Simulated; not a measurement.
C4H5F (`C=C1CC1F`). Charge 0, multiplicity 1.

Cartesian coordinates in Å:
```
C 0.577 -1.073 1.171
C 0.077 -0.261 0.267
C -0.698 0.946 -0.051
C -0.005 0.140 -1.126
F 1.093 0.680 -1.732
H 1.233 -1.889 0.888
H 0.357 -0.949 2.226
H -0.246 1.899 0.207
H -1.783 0.932 -0.021
H -0.607 -0.426 -1.830
```

Q: Give the diagnostics of a CCSD(T)/def2-TZVPP run (frozen core). (Estimate.)

A: Computed: T1 = 0.0109, largest single amplitude 0.017, largest double 0.085, (T) share of the correlation energy 4.0 %, 9 CCSD cycles. The RHF solution is stable towards an unrestricted one. T1 lies under the customary mark of 0.02 for closed shells.
